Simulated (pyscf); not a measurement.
Elementary routes open to `[F][CH]([F])[O][Si]([F])([F])[F]` in the gas phase (singlet surface):
A. `[O]=[C]([F])[F]` + `[F][SiH]([F])[F]` (C–H, O–Si broken; H–Si formed)
B. `[F][C][O][Si]([F])([F])[F]` [singlet] + `[FH]` (C–F, C–H broken; F–H formed)
C. `[O]=[CH][F]` + `[F][Si]([F])([F])[F]` (C–F, O–Si broken; F–Si formed)

Single points on ωB97X-D3(BJ)/def2-SVP structures (PySCF, gas phase).

Task: Rank the routes by free-energy barrier at 298 K, lowest first, for ωB97M-D3(BJ)/def2-TZVP energies (ideal gas, 1 atm, RRHO with modes under 100 cm⁻¹ raised to 100, one conformer, R ln 2 for chiral ones without a mode under 150 cm⁻¹).

Result: C (111.5 kJ/mol), B (277.6 kJ/mol), A (297.6 kJ/mol)

Route C is the fastest of these, ahead of the next by 166.1 kJ/mol. The most stable products are those of C (ΔG = -73.6 kJ/mol), so kinetics and thermodynamics agree. At 1200 K C is still the fastest. A: On the reactant side the descent ends in a point that may be a rotor saddle (no frequency run), 5.5 kJ/mol over the lowest minimum found and 306.0 kJ/mol under the saddle at ωB97X-D3(BJ)/def2-TZVP. B: On the product side the descent ends in a bound adduct (not fully relaxed), 36.6 kJ/mol under the separated species and 88.1 kJ/mol under the saddle at ωB97X-D3(BJ)/def2-TZVP. Only these routes are compared; each barrier is that of the saddle found, and lower ones may exist.
